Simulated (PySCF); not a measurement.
Compound: C5H5O (doublet state).
Z-matrix (Å and degrees, GFN2-xTB geometry), rows numbered from 1:
```
C 
C   1  1.2908
C   2  1.4918  1  125.37
C   3  1.5030  2  118.44  1    -0.06
C   3  1.2990  2  117.56  1   179.92
O   5  1.1685  3  175.76  2    -0.14
H   1  1.0615  2  143.67  3     0.02
H   2  1.0832  1  120.77  3   179.98
H   4  1.0866  3  110.63  2  -179.90
H   4  1.0894  3  109.99  2   -59.55
H   4  1.0894  3  110.00  2    59.73
```

The hyperfine couplings belong to this conformer and change with its torsions.

The species is `[H]/[C]=C\C(C)=C=O` [radical].

Theory: UKS B3LYP, pcH-1 on C H O, non-relativistic, mean-field spin-orbit, GIAO (PySCF 2.14.0). Geometry: GFN2-xTB, one conformer, isolated molecule. A GFN2-xTB geometry isn't a minimum of the functional, and hyperfine couplings can be far from their values at a DFT geometry. No stability test was run, so a lower SCF solution isn't excluded.

Problem. What is the g tensor, term by term?

Solution. 
```tsv
Δg (ppm)	1	2	3
relativistic mass correction	-146	-146	-146
gauge correction	40	4	-24
orbital Zeeman/spin–orbit	-574	-80	665
total	-680	-222	495
```

So g = 2.00164, 2.00210, 2.00281 and g_iso = 2.00218; the tensor is rhombic: the two nearest values differ by 39 % of g3 − g1. 

Problem. Average each term over the three axes. Which is largest in size?

Solution. The mass correction -146, the gauge correction 7 and the orbital-Zeeman/spin–orbit term 4 ppm, for a total of -136 ppm. The mass correction is the largest in size. The mass correction is the same along every axis, so the anisotropy comes from the other two: their spans along these axes are 64 (gauge) and 1240 ppm (orbital Zeeman/spin–orbit).

Problem. What are the electron Larmor frequencies g μB B/h along the three axes at 340 mT?

Solution. 9.5252, 9.5274, 9.5308 GHz for g1, g2 and g3, a range of 5.6 MHz.

Problem. In a frozen sample, at which fields do the three g values resonate at 9.5, 34, 94 and 263 GHz (hyperfine left aside), and which band first spreads them over more than twice a line width of 0.5 mT?

Solution. 
```
band    GHz  B(g3) mT  B(g2) mT  B(g1) mT  spread mT
   X    9.5    338.90    339.02    339.10       0.20
   Q   34.0   1212.90   1213.34   1213.62       0.71
   W   94.0   3353.33   3354.53   3355.29       1.97
   J  263.0   9382.18   9385.53   9387.68       5.51
```

The spread grows in proportion to the frequency. W band is the first where it exceeds 1.0 mT.

Largest spin populations (Mulliken): C1 (+1.05), C2 (-0.16) and C3 (+0.08). No atom but C1 exceeds +0.15.

The HOMO–LUMO gaps are 4.92 eV among the α and 3.56 eV among the β orbitals.

Run time: the PySCF run behind this (11 atoms in its input) took 32 s on one thread of Arm Neoverse V1, with a peak memory of 0.73 GiB. The host was shared, so the time is rough.
